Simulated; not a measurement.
Working through a ladder of methods at one geometry of C2H2FN, SMILES FC1C=N1

Computed with an electronic-structure code, Python API.

Notebook, run cell by cell (the value of a cell's last expression is shown):

```python
import dft as az

mol = (
    az.Crystal.molecule()
    .atom('F', (-1.5422, -0.0353, -0.5845))
    .atom('C', (-0.2257, 0.144, -0.4901))
    .atom('C', (0.3873, -0.1532, 0.7133))
    .atom('N', (0.6279, -1.0895, -0.0779))
    .atom('H', (0.218, 0.7274, -1.297))
    .atom('H', (0.5767, 0.3427, 1.69))
)
```

```python
job = mol.calculation().basis(gaussian='def2-SVP')
```

```python
methods = ['mp2', 'ccsd', 'ccsd_t']
reports = [job.correlation(m).run().report for m in methods]
print(f'Hartree-Fock reference {reports[0]["reference_energy_ev"] / 27.211386246:.6f} Ha')
best = reports[-1]['free_energy_ev'] - reports[-1]['reference_energy_ev']
for method, each in zip(methods, reports):
    gained = each['free_energy_ev'] - each['reference_energy_ev']
    print(f'{method:8s} total {each["free_energy_ev"] / 27.211386246:.6f} Ha  correlation {gained:9.4f} eV  ({100 * gained / best:.1f} % of the last)')
```

    Hartree-Fock reference -230.504438 Ha
    mp2      total -231.110005 Ha  correlation  -16.4783 eV  (93.9 % of the last)
    ccsd     total -231.128571 Ha  correlation  -16.9835 eV  (96.8 % of the last)
    ccsd_t   total -231.149389 Ha  correlation  -17.5500 eV  (100.0 % of the last)

Notes:
- Total energies depend on the basis set; only differences at equal settings carry meaning.
- The geometry is a force-field or estimated start, not a minimum of this method, and the basis set is short of its limit. A lower total doesn't mark the better method: functionals have no common bound, and MP2 and coupled cluster aren't variational.
- Inner cores stay frozen, so this is valence correlation.
- Run time: 5.2 s on 1 thread of Arm Neoverse V1, on a shared host, peak memory 0.23 GiB.
